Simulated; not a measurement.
A run for the program: U-CCSD(T)/cc-pVDZ on CH3 (SMILES [CH3]), 2S+1 = 2, a point of a bond scan (R = 2.482 Å).

Input:
```yaml
crystal:
  periodic: [false, false, false]
  atoms:
    - {symbol: C, position_ang: [-0.00000000, -0.00000000, -0.00000000]}
    - {symbol: H, position_ang: [2.45902621, -0.33485123, -0.00533218]}
    - {symbol: H, position_ang: [-0.66064567, -0.85310733, 0.00453146]}
    - {symbol: H, position_ang: [-0.40849616, 0.99869481, -0.00221313]}
basis:
  gaussian:
    orbitals: cc-pVDZ
magnetization: {spin_polarized: true, initial_magnetization: 1}
correlation: {method: ccsd_t, electrons: outside_noble_gas}
scf: {omitted_lower_state_checks: [cluster_reference]}
```

The head of its log:

```
WARN dft: RAYON_NUM_THREADS=1 ignored (pool sized by the plan → 1); use --threads N
Functional definition: HF
these checks for a lower state are left out or cut short: cluster_reference
integrals: 0.01 GiB planned
262 factors; integrals over basis functions are off by at most 1.4e-3 eV
mean field: 0.05 GiB planned
mean field evaluation 1: about -1068.6435 eV, gradient 1.1e1 eV
mean field evaluation 2: about -1068.6435 eV, gradient 1.1e1 eV
mean field evaluation 4: about -1070.3931 eV, gradient 3.5e0 eV
mean field evaluation 8: about -1070.0763 eV, gradient 2.8e-1 eV
mean field evaluation 16: about -1072.8632 eV, gradient 1.1e-5 eV
mean field evaluation 32: about -1072.1121 eV, gradient 1.5e-5 eV
mean field evaluation 64: about -1070.0751 eV, gradient 5.4e-3 eV
mean field -1072.86324847 eV, -39.4269971684 hartree, gradient 1.6e-6 eV, S^2 1.687986; 8 other end points of the search recorded, 0 dependent functions left out
1 core orbitals not correlated
reference -1072.86324847 eV, -39.4269971684 hartree; 4, 3 occupied and 24, 25 virtual orbitals, 262 factors
```

Give the final energy of this run.

-39.5472 hartree (reference determinant -39.4270, T1 diagnostic 0.030). Its determinant has ⟨S²⟩ = 1.69, a mixture of spin states.
